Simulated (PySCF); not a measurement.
Gas-phase reaction: 4 CH₃SH → 4 H₂S + C₄H₈ (1-butene)

Method: PySCF energies plus ideal-gas RRHO corrections (1 bar). † marks an energy on the PBE0/def2-TZVP geometry and frequencies; other levels use their own. MP2 and CCSD(T) freeze the core. All species are closed-shell singlets. MP2 isn't extrapolated to the basis-set limit. CCSD(T) isn't extrapolated to the basis-set limit.

PBE0/def2-TZVP gives ΔH°(298 K) = 33 kJ.

Problem. What do CCSD(T)/def2-SVP†, MP2/def2-SVP†, LDA/def2-TZVP† give?

Solution. CCSD(T)/def2-SVP†: -29 kJ; MP2/def2-SVP†: -16 kJ; LDA/def2-TZVP†: 37 kJ. For scale, ΔH°(298 K) is 33 kJ at this level, 18 kJ at ωB97M-V/def2-TZVP†, and runs from -29 to 50 kJ over the 19 levels computed († marks an energy on the PBE0/def2-TZVP geometry).
